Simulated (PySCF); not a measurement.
These are PBE-D3(BJ)/def2-TZVP // PBE0-D3(BJ)/def2-TZVP (PySCF) values and carry that method's errors. Isolated molecules, 0 K electronic values unless said otherwise. One relaxed conformer stands for a flexible species; it need not be the lowest. 

Reference species (SMILES): `C=CCC` (C–C–C–C torsion 120°) (neutral, multiplicity 1).

```yaml
HOMO: -6.25 eV
HOMO–LUMO gap: 5.60 eV
```

Changed species: `CC1CC1`.

Problem. Give the shifts of the HOMO and HOMO–LUMO gap.

Solution. the HOMO falls by 0.35 eV, to -6.60 eV; the HOMO–LUMO gap increases by 1.77 eV, to 7.37 eV.
